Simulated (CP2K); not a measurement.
**CH5OSi (SMILES [CH2][SiH2]O) at UB3LYP/6-31G(d) (spherical functions)**

Aim: the vertical ionisation energy of CH5OSi at UB3LYP/6-31G* (spherical functions), from 2 runs. 

The results are computed with CP2K 2026.2.

1 further run of the same task is left out (set aside as unsound or not needed).

### 1 The system as given

CH5OSi has 8 atoms, charge 0, and is taken as a doublet. SMILES: `[CH2][SiH2]O`. Geometry: relaxed at PBE0-D4/def2-TZVP. This is one conformer, not always the lowest.

Bond lengths: C1–Si2 1.840 Å, Si2–O3 1.650 Å, C1–H4 1.086 Å, C1–H5 1.087 Å, Si2–H6 1.485 Å, Si2–H7 1.490 Å, O3–H8 0.958 Å. Angles: C1–Si2–O3 112.2°, C1–Si2–H6 111.4°, C1–Si2–H7 108.0°, O3–Si2–H6 104.2°, O3–Si2–H7 111.6°, Si2–C1–H4 122.8°, Si2–C1–H5 122.5°, Si2–O3–H8 117.1°, H6–Si2–H7 109.4°, H4–C1–H5 114.6°.

### 2 The energy at UB3LYP/6-31G(d) (spherical functions)

Input file mol.inp:

```
&FORCE_EVAL
 METHOD Quickstep
 &DFT
  BASIS_SET_FILE_NAME ./6_31gs.basis
  POTENTIAL_FILE_NAME POTENTIAL
  CHARGE 0
  MULTIPLICITY 2
  UKS T
  &QS
   METHOD GAPW
   EPS_DEFAULT 1.0E-10
  &END QS
  &MGRID
   CUTOFF 280
   REL_CUTOFF 50
   NGRIDS 4
  &END MGRID
  &POISSON
   PERIODIC NONE
   POISSON_SOLVER MULTIPOLE
  &END POISSON
  &SCF
   SCF_GUESS ATOMIC
   EPS_SCF 1.0E-07
   MAX_SCF 100
   ADDED_MOS 3
   &DIAGONALIZATION
    ALGORITHM STANDARD
   &END DIAGONALIZATION
   &MIXING
    METHOD DIRECT_P_MIXING
    ALPHA 0.4
   &END MIXING
  &END SCF
  &XC
   &XC_FUNCTIONAL
    &HYB_GGA_XC_B3LYP
    &END HYB_GGA_XC_B3LYP
   &END XC_FUNCTIONAL
   &HF
    FRACTION 0.2
    &SCREENING
     EPS_SCHWARZ 1.0E-10
     SCREEN_ON_INITIAL_P F
    &END SCREENING
    &INTERACTION_POTENTIAL
     POTENTIAL_TYPE COULOMB
    &END INTERACTION_POTENTIAL
    &MEMORY
     MAX_MEMORY 1050
    &END MEMORY
   &END HF
  &END XC
  &PRINT
   &MOMENTS
    PERIODIC F
    REFERENCE COM
    MAX_MOMENT 1
   &END MOMENTS
   &MO ON
    ENERGIES T
    OCCUPATION_NUMBERS T
    NDIGITS 6
    &EACH
     QS_SCF 0
    &END EACH
    ADD_LAST NUMERIC
   &END MO
   &LOWDIN ON
   &END LOWDIN
   &HIRSHFELD OFF
   &END HIRSHFELD
   &MO_MOLDEN ON
    NDIGITS 8
   &END MO_MOLDEN
  &END PRINT
 &END DFT
 &SUBSYS
  &CELL
   ABC [angstrom] 10.2 9.7 10.4
   PERIODIC NONE
  &END CELL
  &COORD
   UNIT bohr
   C     -1.6279991     0.9785002    -1.4955293
   Si     1.2358809    -0.0098266     0.2099486
   O      0.5722091    -1.3689176     2.9373903
   H     -1.8345461     0.7876378    -3.5281187
   H     -3.2183926     1.8736635    -0.5542567
   H      2.8262744     2.1941610     0.9082024
   H      2.7041981    -1.7239971    -1.4736084
   H     -0.4833919    -2.8389356     2.8901471
  &END COORD
  &TOPOLOGY
   &CENTER_COORDINATES
   &END CENTER_COORDINATES
  &END TOPOLOGY
  &KIND C
   BASIS_SET 6-31Gs
   POTENTIAL ALL
   LEBEDEV_GRID 194
   RADIAL_GRID 100
  &END KIND
  &KIND Si
   BASIS_SET 6-31Gs
   POTENTIAL ALL
   LEBEDEV_GRID 194
   RADIAL_GRID 100
  &END KIND
  &KIND O
   BASIS_SET 6-31Gs
   POTENTIAL ALL
   LEBEDEV_GRID 194
   RADIAL_GRID 100
  &END KIND
  &KIND H
   BASIS_SET 6-31Gs
   POTENTIAL ALL
   LEBEDEV_GRID 194
   RADIAL_GRID 100
  &END KIND
 &END SUBSYS
&END FORCE_EVAL

&GLOBAL
 PROJECT_NAME mol
 RUN_TYPE ENERGY
 PRINT_LEVEL MEDIUM
&END GLOBAL
```

The run is started by

```console
$ OMP_NUM_THREADS=1 cp2k.psmp -i mol.inp > mol.out 2>&1
```

Standard output:

```text
CP2K| version string:                                       CP2K version 2026.2
[...]
 GLOBAL| Method name                                                        CP2K
[...]
 GLOBAL| Run type                                                         ENERGY
[...]
 DFT| Spin unrestricted (spin-polarized) Kohn-Sham calculation               UKS
 DFT| Multiplicity                                                             2
[...]
 DFT| Charge                                                                   0
[...]
 FUNCTIONAL| HYB_GGA_XC_B3LYP:
[...]
 QS| Method:                                                                GAPW
[...]
 QS| Density cutoff [a.u.]:                                                140.0
[...]
 QS| Relative density cutoff [a.u.]:                                        25.0
[...]
                             - Atoms:                                          8
[...]
                             - Spherical basis functions:                     56
[...]
 Number of electrons:                                                         17
[...]
     1 P_Mix/Diag. 0.40E+00    8.3     0.25796081      -406.0549510492 -4.06E+02
[...]
    18 DIIS/Diag.  0.70E-07    4.8     0.00000001      -405.7989724575 -2.27E-13
  *** SCF run converged in    18 steps ***
[...]
  Overlap energy of the core charge distribution:               0.00000208902208
  Self energy of the core charge distribution:               -234.73564388599425
  Core Hamiltonian energy:                                   -172.92233403279377
  Hartree energy:                                              69.58704043206752
  Exchange-correlation energy:                                -10.60333722971581
  Hartree-Fock Exchange energy:                                -7.12291898200022
[...]
  Ideal and single determinant S**2 :                    0.750000       0.753305
[...]
                     Mulliken Population Analysis
 #  Atom  Element  Kind  Atomic population (alpha,beta) Net charge  Spin moment
       1     C        1         3.768671     2.733023    -0.501694     1.035648
       2     Si       2         6.677617     6.675854     0.646529     0.001763
       3     O        3         4.359388     4.349347    -0.708735     0.010041
       4     H        4         0.392074     0.438644     0.169282    -0.046571
       5     H        4         0.391616     0.437786     0.170597    -0.046170
       6     H        4         0.563510     0.523933    -0.087442     0.039577
       7     H        4         0.557542     0.551782    -0.109323     0.005760
       8     H        4         0.289582     0.289631     0.420787    -0.000049
 # Total charge and spin       17.000000    16.000000    -0.000000     1.000000
[...]
  Dipole moment [Debye]
    X= -0.1450307E+01 Y= -0.7618707E+00 Z= -0.9985127E+00  Total=      1.9185578
 ENERGY| Total FORCE_EVAL ( QS ) energy [hartree]           -405.798972457519881
[...]
```

Run time: 92 s. Hardware: 1 thread of Arm Neoverse N1, shared host; peak memory 0.71 GiB.

### 3 The singlet cation

Input file gas.inp:

```
&GLOBAL
    PROJECT_NAME gas
    RUN_TYPE ENERGY
    PRINT_LEVEL MEDIUM
&END

&FORCE_EVAL
    METHOD QS
    &DFT
        BASIS_SET_FILE_NAME ./6_31gs.basis
        POTENTIAL_FILE_NAME POTENTIAL
        CHARGE 1
        &QS
            METHOD GAPW
            EPS_DEFAULT 1.0E-10
        &END
        &MGRID
            CUTOFF 280
            REL_CUTOFF 50
            NGRIDS 4
        &END
        &POISSON
            PERIODIC NONE
            POISSON_SOLVER MULTIPOLE
        &END
        # self-consistent field
        &SCF
            SCF_GUESS ATOMIC
            EPS_SCF 1.0E-06
            MAX_SCF 40
            &OT
                MINIMIZER DIIS
                PRECONDITIONER FULL_ALL
            &END
            &OUTER_SCF
                EPS_SCF 1.0E-06
                MAX_SCF 5
            &END
        &END
        &XC
            &XC_FUNCTIONAL
                &HYB_GGA_XC_B3LYP
                &END
            &END
            &HF
                FRACTION 0.2
                &SCREENING
                    EPS_SCHWARZ 1.0E-10
                &END
                &MEMORY
                    MAX_MEMORY 1050
                &END
            &END
        &END
        # extra output
        &PRINT
            &MOMENTS
                PERIODIC F
                REFERENCE COM
                MAX_MOMENT 1
            &END
            &MO_CUBES
                NLUMO 3
                NHOMO -1
                WRITE_CUBE F
            &END
            &LOWDIN ON
            &END
            &HIRSHFELD OFF
            &END
        &END
    &END
    &SUBSYS
        # box in angstrom
        &CELL
            ABC 10.2 9.7 10.4
            PERIODIC NONE
        &END
        &COORD
            SCALED T
            C    0.42571078   0.57096907   0.43893269
            Si   0.57428922   0.51705155   0.52571154
            O    0.53985784   0.44290722   0.66449038
            H    0.41499510   0.56055670   0.33550962
            H    0.34320098   0.61980412   0.48682692
            H    0.65679902   0.63728866   0.56124038
            H    0.65046569   0.42353608   0.44004808
            H    0.48509314   0.36271134   0.66208654
        &END
        &KIND C
            BASIS_SET 6-31Gs
            POTENTIAL ALL
            LEBEDEV_GRID 194
            RADIAL_GRID 100
        &END
        &KIND Si
            BASIS_SET 6-31Gs
            POTENTIAL ALL
            LEBEDEV_GRID 194
            RADIAL_GRID 100
        &END
        &KIND O
            BASIS_SET 6-31Gs
            POTENTIAL ALL
            LEBEDEV_GRID 194
            RADIAL_GRID 100
        &END
        &KIND H
            BASIS_SET 6-31Gs
            POTENTIAL ALL
            LEBEDEV_GRID 194
            RADIAL_GRID 100
        &END
    &END
&END
```

The run is started by

```console
$ OMP_NUM_THREADS=1 cp2k.psmp -i gas.inp -o gas.out
```

Standard output, cut to the lines that bear on the results:

```text
CP2K| version string:                                       CP2K version 2026.2
[...]
 GLOBAL| Method name                                                        CP2K
[...]
 GLOBAL| Run type                                                         ENERGY
[...]
 DFT| Spin restricted Kohn-Sham (RKS) calculation                            RKS
 DFT| Multiplicity                                                             1
[...]
 DFT| Charge                                                                   1
[...]
 FUNCTIONAL| HYB_GGA_XC_B3LYP:
[...]
 QS| Method:                                                                GAPW
[...]
 QS| Density cutoff [a.u.]:                                                140.0
[...]
 QS| Relative density cutoff [a.u.]:                                        25.0
[...]
                             - Atoms:                                          8
[...]
                             - Spherical basis functions:                     56
[...]
 Number of electrons:                                                         32
[...]
     1 OT DIIS     0.15E+00    6.5     0.64870000      -370.9796866264 -3.71E+02
[...]
     9 OT DIIS     0.15E+00    2.7     0.00000025      -405.4570705593 -7.07E-11
  *** SCF run converged in     9 steps ***
[...]
  Overlap energy of the core charge distribution:               0.00000208902487
  Self energy of the core charge distribution:               -234.73564388599425
  Core Hamiltonian energy:                                   -173.32831363138843
  Hartree energy:                                              69.97829581866333
  Exchange-correlation energy:                                -10.32165304432677
  Hartree-Fock Exchange energy:                                -7.05213226145951
[...]
                     Mulliken Population Analysis
 #  Atom  Element  Kind  Atomic population                           Net charge
       1     C        1          6.230123                             -0.230123
       2     Si       2         13.296987                              0.703013
       3     O        3          8.634469                             -0.634469
       4     H        4          0.686146                              0.313854
[...]
  Dipole moment [Debye]
    X= -0.3432097E+01 Y=  0.1074779E+01 Z= -0.4085160E+01  Total=      5.4426992
[...]
 HOMO - LUMO gap [eV] :    2.387282
 ENERGY| Total FORCE_EVAL ( QS ) energy [hartree]           -405.457070559314559
[...]
```

Run time: 2.3 min. Hardware: 1 thread of Arm Neoverse N1, shared host; peak memory 0.58 GiB.

### 4 What came out

At UB3LYP/6-31G* (spherical functions):

| quantity | value |
| --- | --- |
| doublet CH5OSi: total energy | -405.79897 Eh |
| doublet CH5OSi: dipole moment | 1.92 D |
| doublet CH5OSi: HOMO energy (highest over α and β) | -6.53 eV |
| doublet CH5OSi: LUMO energy (lowest over α and β) | -2.48 eV |
| doublet CH5OSi: ⟨S²⟩ | 0.753 |
| singlet cation: total energy | -405.45707 Eh |
| singlet cation: HOMO energy | -14.20 eV |
| singlet cation: LUMO energy | -11.81 eV |
| singlet cation: HOMO–LUMO gap | 2.39 eV |
| vertical ionisation energy (to the singlet cation) | 9.304 eV |

The vertical ionisation energy comes to 9.30 eV (215 kcal/mol). Only the singlet of the ionised species was computed; a triplet could lie lower.
